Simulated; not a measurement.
Zinc-blende ZnSe: smallest direct gap on the k points sampled by level of theory

No measured gap is used here.

```
level (code)           value (eV)  cell (Å³/atom)
---------------------  ----------  --------------
LDA           (withheld)           22.76
PBE                 1.29           22.76
PBEsol        (withheld)           22.76
RPBE                1.46           22.76
r²SCAN              1.86           22.76
r²SCAN+SOC          1.74           22.76
HSE06               2.41           22.76
r²SCANh       (withheld)           22.71
Hartree–Fock        8.97           22.76
```

Fill in the missing entries.


- LDA, value (eV): 1.03
- PBEsol, value (eV): 1.17
- r²SCANh, value (eV): 2.47

Computed values are for a static lattice. Spin–orbit coupling is included only where a level's name says +SOC; with heavier elements it mostly lowers gaps and can invert bands.  Values are at the measured cell; r²SCANh at the level's own equilibrium cell. Cutoffs and k meshes differ between the levels. The program's density-functional and Hartree–Fock values are scalar-relativistic unless marked +SOC, with PAW data made under PBE.
